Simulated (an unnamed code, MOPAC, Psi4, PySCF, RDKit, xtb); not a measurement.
Dimer: C2H4 (SMILES C=C) (first 6 atoms) with C2H4 (SMILES C=C); geometry from B3LYP-D3(BJ)/def2-TZVP, rigid monomers moved along the line of their centres of mass till H5···H12 is 2.90 Å.
(charge 0, multiplicity 1):
```csv
atom,x (Å),y (Å),z (Å)
C,0.7226,0.1054,0.5433
C,-0.5615,-0.2180,0.4987
H,1.3121,0.2184,-0.3585
H,1.2377,0.2709,1.4817
H,-1.1537,-0.3316,1.3985
H,-1.0740,-0.3826,-0.4415
C,-0.2581,0.7096,4.6416
C,0.0646,-0.5743,4.6937
H,-0.3580,1.2359,3.7001
H,-0.4359,1.2881,5.5402
H,0.1638,-1.0979,5.6369
H,0.2429,-1.1554,3.7970
```

```
level                              interaction energy (kcal/mol)  cost
---------------------------------  -----------------------------  ----
MMFF94                                                     -0.75     -
UFF                                                        -1.13     -
GFN-FF                                                     -0.73     -
AM1                                                        -0.01     -
PM3                                                        -0.69     -
PM6                                                        -0.27     -
PM7                                                        -0.99     -
GFN1-xTB                                                   -0.61     -
GFN2-xTB                                                   -1.05     -
HF/STO-3G (no counterpoise)                                 0.08     -
HF/3-21G (no counterpoise)                                 -0.55     -
HF/6-31G*                                                   0.06     -
HF/6-31G* (no counterpoise)                                -0.36     -
HF/aug-cc-pVDZ                                              0.04     -
PBE/def2-TZVPPD                                            -0.51    ×1
PBE-D3(BJ)/def2-TZVPPD                                     -1.39    ×1
PBE-D4/def2-TZVPPD                                         -1.34    ×1
BP86/6-31G* (no counterpoise)                               0.06     -
r2SCAN/def2-TZVPPD                                         -0.63    ×1
r2SCAN-D3(BJ)/def2-TZVPPD                                  -1.07    ×1
r2SCAN-D4/def2-TZVPPD                                      -1.01    ×1
B3LYP/3-21G (no counterpoise)                              -0.61     -
B3LYP/6-31G* (no counterpoise)                             -0.40     -
B3LYP/6-311+G** (no counterpoise)                           0.05     -
B3LYP/def2-TZVPPD                                           0.09    ×1
B3LYP-D3(BJ)/def2-TZVPPD                                   -1.19    ×1
B3LYP-D4/def2-TZVPPD                                       -1.07    ×1
PBE0/def2-TZVPPD                                           -0.46    ×1
PBE0-D3(BJ)/def2-TZVPPD                                    -1.32    ×1
PBE0-D4/def2-TZVPPD                                        -1.25    ×1
M06-2X/6-31G* (no counterpoise)                            -1.30     -
wB97X-V/def2-TZVPPD                                        -1.10    ×3
wB97M-V/def2-TZVPPD                                        -0.97    ×3
MP2/6-31G*                                                 -0.40     -
MP2/6-31G* (no counterpoise)                               -1.01     -
MP2/aug-cc-pVDZ                                            -1.02     -
SCS-MP2/aug-cc-pVDZ                                        -0.74     -
CCSD/aug-cc-pVDZ                                           -0.83     -
CCSD(T)/aug-cc-pVDZ                                        -0.98   ×10
SAPT0/jun-cc-pV(D+d)Z                                      -0.74     -
```

The rows run from -1.39 (PBE-D3(BJ)/def2-TZVPPD) to 0.09 kcal/mol (B3LYP/def2-TZVPPD). In aug-cc-pVDZ the value moves HF 0.04, MP2 -1.02, CCSD -0.83, CCSD(T) -0.98, a shift of -1.02 from HF to CCSD(T). The dispersion term adds -0.88 in PBE-D3(BJ), -0.83 in PBE-D4, -0.44 in r2SCAN-D3(BJ). The 6 functionals in def2-TZVPPD without D3 or D4 span 1.19, from wB97X-V to B3LYP.

Monomers are frozen at their geometry in the pair; levels with a basis set take the counterpoise correction. Rows marked so take none. RDKit's UFF carries no charges.

Frozen-core correlation. Rows in 3-21G, 6-311+G**, 6-31G*, STO-3G carry no dispersion term and start afresh at each structure (6-31G* with six Cartesian d functions). MP2/6-31G* freezes PySCF's default core. The state that AM1, PM3, PM6, PM7 reach isn't checked; PM7 holds dispersion and hydrogen-bond terms.

Run with the unnamed code (Gaussian orbitals); MOPAC for AM1, PM3, PM6, PM7 (differences of heats of formation); Psi4 for SAPT; PySCF for 3-21G rows, 6-311+G** rows, 6-31G* rows, STO-3G rows, the dispersion terms; RDKit for the force fields; xtb for the GFN methods.

Costs are rough ratios of core time to PBE/def2-TZVPPD (about 12 s over the structures, on one shared machine); a dash marks a level with no comparable run of its own.

The unnamed code is an electronic-structure program.
